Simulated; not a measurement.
Input (wB97X-V/def2-TZVPD):

Input:
```yaml
crystal:
  periodic: [false, false, false]
  atoms:
    - {symbol: C, position_ang: [0.81479888, 1.92924708, -0.00777014]}
    - {symbol: C, position_ang: [0.71633025, 0.41681840, -0.00644526]}
    - {symbol: C, position_ang: [-0.68396967, -0.26204958, 0.00611309]}
    - {symbol: C, position_ang: [-0.64024257, -1.79586882, 0.00618996]}
    - {symbol: H, position_ang: [-1.63532024, -2.25614759, 0.01510746]}
    - {symbol: H, position_ang: [0.29747525, 2.33140678, 0.88496235]}
    - {symbol: H, position_ang: [0.28180331, 2.33087096, -0.89147906]}
    - {symbol: H, position_ang: [-0.09590746, -2.16573186, 0.88202235]}
    - {symbol: H, position_ang: [-0.11144236, -2.16626300, -0.87888645]}
    - {symbol: H, position_ang: [1.24186665, 0.00119532, -0.88684820]}
    - {symbol: H, position_ang: [1.25731985, 0.00172366, 0.86479926]}
    - {symbol: H, position_ang: [-1.24636938, 0.09676764, -0.86431870]}
    - {symbol: H, position_ang: [-1.23092689, 0.09729561, 0.88611510]}
basis:
  gaussian:
    orbitals: def2-TZVPD
hamiltonian:
  xc: {name: wB97X-V}
total_charge: -1
output: {forces: true}
```

Output:

```
Functional definition: wB97X-V
integrals: 0.16 GiB planned
1155 factors; their error is unknown
integrals: 0.20 GiB planned
508 factors; integrals over basis functions are off by at most 2.6e-6 eV
mean field: 1.75 GiB planned
mean field evaluation 1: about -4289.9719 eV, gradient 3.6e1 eV
mean field evaluation 2: about -4290.9710 eV, gradient 3.1e1 eV
mean field evaluation 4: about -4293.4612 eV, gradient 1.4e0 eV
mean field evaluation 8: about -4293.4836 eV, gradient 5.6e-2 eV
mean field evaluation 16: about -4293.4396 eV, gradient 1.1e-2 eV
mean field -4293.43963241 eV, -157.7809962930 hartree, gradient 7.6e-5 eV, S^2 0.000000; 0 other end points of the search recorded, 0 dependent functions left out
the calculation of the forces begins
reference -4293.43962950 eV, -157.7809961863 hartree; 17, 17 occupied and 212, 212 virtual orbitals, 1155 factors
Total energy: -4293.43962950 eV, -157.7809961863 hartree
Atom 0 at     0.814799     1.929247    -0.007770 Å, force    -0.077243     0.074809     0.000659 eV/Å
Atom 1 at     0.716330     0.416818    -0.006445 Å, force    -0.021456    -0.370735     0.000301 eV/Å
Atom 2 at    -0.683970    -0.262050     0.006113 Å, force     0.086299     0.098236    -0.000791 eV/Å
Atom 3 at    -0.640243    -1.795869     0.006190 Å, force     0.059367     0.124949    -0.000561 eV/Å
Atom 4 at    -1.635320    -2.256148     0.015107 Å, force    -0.063563     0.013421     0.000557 eV/Å
Atom 5 at     0.297475     2.331407     0.884962 Å, force    -0.014784     0.033882     0.022958 eV/Å
Atom 6 at     0.281803     2.330871    -0.891479 Å, force    -0.015187     0.033868    -0.022714 eV/Å
Atom 7 at    -0.095907    -2.165732     0.882022 Å, force     0.034665    -0.017288     0.056729 eV/Å
Atom 8 at    -0.111442    -2.166263    -0.878886 Å, force     0.033659    -0.017323    -0.057322 eV/Å
Atom 9 at     1.241867     0.001195    -0.886848 Å, force     0.030060     0.002703    -0.009817 eV/Å
Atom 10 at     1.257320     0.001724     0.864799 Å, force     0.030228     0.002709     0.009283 eV/Å
Atom 11 at    -1.246369     0.096768    -0.864319 Å, force    -0.041695     0.010361    -0.075844 eV/Å
Atom 12 at    -1.230927     0.097296     0.886115 Å, force    -0.040350     0.010407     0.076561 eV/Å
Dipole moment:    -0.893744    -1.599693     0.008367 e Å
```

It need not be the lowest isomer of its formula. Whether it binds its extra electron was not tested at this geometry.
